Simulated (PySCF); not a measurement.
Parents of the type formyl-X, proton added and the species left after one step. All species are isolated molecules in the gas phase. One relaxed conformer stands for each flexible species; it need not be the lowest. The site is fixed along the series; a substituent can offer a better one. Strings in code marks are SMILES.

The four lowest singlet excitations (Tamm–Dancoff). All values below come from TPSSh-D3(BJ)/def2-TZVP (PySCF). Excitations are Tamm–Dancoff values on a coarser integration grid. The basis has no diffuse functions, so Rydberg states are missing or too high.

```
state  energy (eV)  wavelength (nm)  oscillator strength
-----  -----------  ---------------  -------------------
S1            6.50              191                0.000
S2            7.19              173                0.005
S3            8.21              151                0.287
S4           10.31              120                0.009
```

Name which member gives these states.
(A) `[H]/[O+]=C\C`
(B) `C=[OH+]`
(C) `[H]/[O+]=C/SC` (C–S–C–O torsion 0°)
(D) `[H]/[O+]=C/N`

A, `[H]/[O+]=C\C`
